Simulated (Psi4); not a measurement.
# C2H2FN (fluoroacetonitrile): HF/def2-TZVPD (density fitting with cc-pvqz-jkfit, sweep point 5)

What is the vertical singlet–triplet gap of C2H2FN (fluoroacetonitrile) at HF/def2-TZVPD (density fitting with cc-pvqz-jkfit, sweep point 5)? 

The results are computed with Psi4 1.11.

6 further runs of the same task are left out: 4 that didn't finish, 2 set aside as unsound or not needed.

## 1. The structure to begin with

The species is C2H2FN (6 atoms), meant as a singlet with charge 0. As SMILES, `N#CCF`. The shape is that of a PBE0-D4/def2-TZVP optimisation.

Bond lengths: N1–C2 1.148 Å, C2–C3 1.461 Å, C3–F4 1.369 Å, C3–H5 1.094 Å, C3–H6 1.094 Å. Angles: N1–C2–C3 178.6°, C2–C3–F4 110.8°, C2–C3–H5 109.3°, C2–C3–H6 109.3°, F4–C3–H5 109.1°, F4–C3–H6 109.1°, H5–C3–H6 109.3°.

## 2. The energy at HF/def2-TZVPD (density fitting with cc-pvqz-jkfit, sweep point 5)

Contents of c2h2fn.in:

```
memory 1600 mb

molecule {
  0 1
  N     -1.529900    -1.437900     0.378100
  C     -0.705300    -0.665400     0.173900
  C      0.326600     0.340600    -0.065100
  F      1.299700    -0.150000    -0.893200
  H      0.778700     0.627700     0.888400
  H     -0.127700     1.220900    -0.528300
  units angstrom
  symmetry c1
}

set {
  basis def2-TZVPD
  puream true
  scf_type df
  df_basis_scf cc-pvqz-jkfit
}

energy_value, wavefunction = energy("scf", return_wfn=True)
```

Command:

```sh
psi4 c2h2fn.in c2h2fn.out -n 1
```

c2h2fn.out:

```text
[...]
  Running in c1 symmetry.
[...]
  Nuclear repulsion =  100.217958129320351
[...]
  Multiplicity = 1
[...]
  Nalpha       = 15
  Nbeta        = 15
[...]
    Number of basis functions: 169
[...]
   @DF-RHF iter   1:  -230.76557794726423   -9.56726e-01   2.56286e-03 DIIS/ADIIS
[...]
   @DF-RHF iter   8:  -230.85832100990288   -1.48981e-07   7.22144e-07 DIIS
[...]
    Orbital Energies [Eh]
    ---------------------
    Doubly Occupied:
       1A    -26.325828     2A    -15.596322     3A    -11.382583
       4A    -11.292079     5A     -1.641572     6A     -1.244933
       7A     -1.046934     8A     -0.788265     9A     -0.757161
      10A     -0.742604    11A     -0.631567    12A     -0.599630
      13A     -0.573904    14A     -0.496977    15A     -0.484911
[...]
  @DF-RHF Final Energy:  -230.85832100990288
   => Energetics <=
    Nuclear Repulsion Energy =            100.2179581293203512
    One-Electron Energy =                -514.9419714063329820
    Two-Electron Energy =                 183.8656922671097789
    Total Energy =                       -230.8583210099028804
[...]
 Multipole Moments:
 ------------------------------------------------------------------------------------
     Multipole            Electronic (a.u.)      Nuclear  (a.u.)        Total (a.u.)
 ------------------------------------------------------------------------------------
 L = 1.  Multiply by 2.5417464519 to convert [e a0] to [Debye]
 Dipole X            :          1.1107132           -0.6015948            0.5091184
 Dipole Y            :         -1.0135343            2.2723839            1.2588496
 Dipole Z            :         -1.1351910            1.3365454            0.2013543
 Magnitude           :                                                    1.3727518
[...]
```

It took 4.5 s on 1 thread of Intel Xeon Platinum 8488C (Sapphire Rapids), shared host; peak memory 0.33 GiB.

## 3. The triplet

Contents of c2h2fn.in:

```
memory 1600 mb

molecule molecule1 {
  0 3
  N     -1.529900    -1.437900     0.378100
  C     -0.705300    -0.665400     0.173900
  C      0.326600     0.340600    -0.065100
  F      1.299700    -0.150000    -0.893200
  H      0.778700     0.627700     0.888400
  H     -0.127700     1.220900    -0.528300
  symmetry c1
}

set basis def2-TZVPD
set reference uhf
set puream true
set scf_type df
set df_basis_scf cc-pvqz-jkfit
set maxiter 150

e, wfn = energy("scf", return_wfn=True)
print_variables()
```

Command:

```sh
psi4 -i c2h2fn.in -o c2h2fn.out -n 1
```

c2h2fn.out:

```text
[...]
  Running in c1 symmetry.
[...]
  Nuclear repulsion =  100.217958129320351
[...]
  Multiplicity = 3
[...]
  Nalpha       = 16
  Nbeta        = 14
[...]
    Number of basis functions: 169
[...]
   @DF-UHF iter   1:  -230.40075633649460   -5.91905e-01   2.85726e-03 DIIS/ADIIS
[...]
   @DF-UHF iter  12:  -230.63623453438174   -1.60725e-07   8.21230e-07 DIIS
[...]
   @S^2 Observed:                2.021696298E+00
[...]
    Orbital Energies [Eh]
    ---------------------
    Alpha Occupied:
       1A    -26.294654     2A    -15.617699     3A    -11.369163
       4A    -11.317619     5A     -1.622104     6A     -1.343509
       7A     -1.045141     8A     -0.789795     9A     -0.742545
      10A     -0.741180    11A     -0.650479    12A     -0.629702
      13A     -0.620586    14A     -0.591153    15A     -0.551044
      16A     -0.248232
    Alpha Virtual:
      17A      0.058765    18A      0.096223    19A      0.110302
      20A      0.121041    21A      0.124478    22A      0.162662
      23A      0.170457    24A      0.173078    25A      0.184914
[...]
  @DF-UHF Final Energy:  -230.63623453438174
   => Energetics <=
    Nuclear Repulsion Energy =            100.2179581293203512
    One-Electron Energy =                -514.7475729268678606
    Two-Electron Energy =                 183.8933802631657954
    Total Energy =                       -230.6362345343817424
  UHF NO Occupations:
  HONO-2 :   14  A 1.9953487
  HONO-1 :   15  A 1.0000000
[...]
 Multipole Moments:
 ------------------------------------------------------------------------------------
     Multipole            Electronic (a.u.)      Nuclear  (a.u.)        Total (a.u.)
 ------------------------------------------------------------------------------------
 L = 1.  Multiply by 2.5417464519 to convert [e a0] to [Debye]
 Dipole X            :          0.7318612           -0.6015948            0.1302664
 Dipole Y            :         -1.2983396            2.2723839            0.9740443
 Dipole Z            :         -1.0120474            1.3365454            0.3244979
 Magnitude           :                                                    1.0349061
[...]
```

Run time: 6 s. Hardware: 1 thread of Intel Xeon Platinum 8488C (Sapphire Rapids), shared host; peak memory 0.33 GiB.

## 4. What came out

Level: HF/def2-TZVPD (density fitting with cc-pvqz-jkfit, sweep point 5).

| quantity | value |
| --- | --- |
| singlet: total energy | -230.85832 Eh |
| singlet: dipole moment | 3.49 D |
| singlet: HOMO energy | -13.20 eV |
| singlet: LUMO energy | 1.56 eV |
| singlet: HOMO–LUMO gap | 14.75 eV |
| triplet: total energy | -230.63623 Eh |
| triplet: dipole moment | 2.63 D |
| triplet: HOMO energy (highest over α and β) | -6.75 eV |
| triplet: LUMO energy (lowest over α and β) | -1.48 eV |
| triplet: ⟨S²⟩ | 2.022 |
| vertical energy of the triplet above the singlet | 6.043 eV |

At this shape the triplet lies 6.04 eV (139 kcal/mol) above the singlet.
